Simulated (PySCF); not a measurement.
Metal–ligand bonds in Zn(CH3)1–Y. Gas-phase values, no solvent. One relaxed conformer stands for each flexible species; it need not be the lowest. Multiplicities are imposed; where one is given, others were not computed. Strings in code marks are SMILES.

Level of theory: B3LYP-D3(BJ)/def2-TZVP // PBE-D3(BJ)/def2-SVP in PySCF. B3LYP has the VWN-RPA correlation part, as in Gaussian. 

| species | LUMO (eV) | charge on the central atom (meta-Löwdin) (e) | mean distance from the central atom to its bonded neighbours (Å) |
|---|---|---|---|
| ligand removed as a radical | – | 0.47 | 2.025 |
| Y = F ([Zn(CH3)(F)]) | -0.90 | 1.18 | ? |
| Y = Br | ? | 1.08 | 2.097 |
| Y = OH ([Zn(CH3)(OH)]) | -0.71 | 1.14 | 1.859 |
| Y = NH2 ([Zn(CH3)(NH2)]) | -0.39 | 1.07 | ? |
| Y = CH3 ([Zn(CH3)2]) | -0.10 | ? | 1.947 |
| Y = OCH3 ([Zn(CH3)(OCH3)]) | -0.64 | 1.14 | 1.859 |
| Y = SH ([Zn(CH3)(SH)]) | ? | 1.05 | 2.067 |
| free radical NH2 (`[NH2]`) | – | – | – |
| free radical CH3 | – | – | – |
| free radical OCH3 (`[O]C`) | – | – | – |
| free radical N(CH3)2 | – | – | – |

Problem. Some entries are withheld; supply them.

Solution. 
- Y = F ([Zn(CH3)(F)]), mean distance from the central atom to its bonded neighbours (Å): 1.838
- Y = Br, LUMO (eV): -0.94
- Y = NH2 ([Zn(CH3)(NH2)]), mean distance from the central atom to its bonded neighbours (Å): 1.886
- Y = CH3 ([Zn(CH3)2]), charge on the central atom (meta-Löwdin) (e): 1.04
- Y = SH ([Zn(CH3)(SH)]), LUMO (eV): -0.65
